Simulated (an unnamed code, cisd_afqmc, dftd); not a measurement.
Reaction: C2H4O (SMILES CC=O) → C2H3O (SMILES C[C]=O, doublet) + H (doublet) (the C-H bond breaks)
Each species at its own B3LYP-D3(BJ)/def2-TZVP minimum (unnamed code).

Quantity: bond dissociation energy (enthalpy at 298 K, B3LYP-D3(BJ) rigid-rotor harmonic-oscillator terms), in kJ/mol. Radicals and triplets start from unrestricted determinants; spin-orbit coupling is neglected. Correlated methods leave the cores frozen. Rows without X2C or -DK are non-relativistic. AFQMC/CISD: phaseless, guided by CISD from CCSD amplitudes; bars are statistical, one sigma. Outlying blocks are dropped, and bars are widened where a walk drifts. Over all cases where full CI ran beside it in this data, AFQMC minus full CI had a median of +0.1 mEh and passed +0.4 mEh in a tenth of the cases. CBS(X,Y): correlation extrapolated as X^-3, Hartree-Fock from the larger set. A bracket is a step between two methods taken in the basis named. Functionals run without relativity, which enters their misses. Double hybrids freeze cores in their MP2 part. '+ core + X2C': CCSD(T) terms for core correlation (cc-pwCVTZ) and scalar relativity (cc-pVTZ-DK). Where a partner has so few electrons that a lower coupled-cluster level is exact, that level stands in.

From measured enthalpies of formation at 298 K: 89.3 kcal/mol (Active Thermochemical Tables 1.112 (ions: stationary electron), as tabulated in the package chemicals). The calculations leave out spin-orbit terms.

```
level                                                                            program  bond dissociation energy (kJ/mol)  error against that value
------------------------------------------------------------------------  --------------  ---------------------------------  ------------------------
r2SCAN-D3(BJ)/def2-TZVPD                                                 unnamed + dftd3                              355.8                     -17.9
B3LYP-D4/def2-TZVPD                                                      unnamed + dftd4                              364.7                      -9.0
PBE0-D4/def2-TZVPD                                                       unnamed + dftd4                              359.3                     -14.4
r2SCANh/def2-TZVPD                                                               unnamed                              356.4                     -17.3
CAM-B3LYP-D3(BJ)/def2-TZVPD                                              unnamed + dftd3                              366.3                      -7.4
CAM-B3LYP/def2-TZVPD                                                             unnamed                              365.3                      -8.4
B2GP-PLYP-D3(BJ)/def2-TZVPD                                              unnamed + dftd3                              361.9                     -11.8
MP2/CBS(cc-pVTZ,cc-pVQZ)                                                         unnamed                              371.1                      -2.6
CCSD/CBS(cc-pVTZ,cc-pVQZ)                                                        unnamed                              374.9                       1.2
CCSD(T)/cc-pVTZ                                                                  unnamed                              369.7                      -4.0
CCSD(T)/cc-pVQZ                                                                  unnamed                              372.3                      -1.4
CCSDT(Q)/cc-pVDZ                                                                 unnamed                              353.2                     -20.5
AFQMC/CISD/cc-pVDZ                                                            cisd_afqmc                        352.8 ± 1.4                     -20.9
CCSD(T)/CBS(cc-pVTZ,cc-pVQZ) + [CCSDT(Q) - CCSD(T)]/cc-pVDZ + core + X2C         unnamed                              374.1                       0.4
```
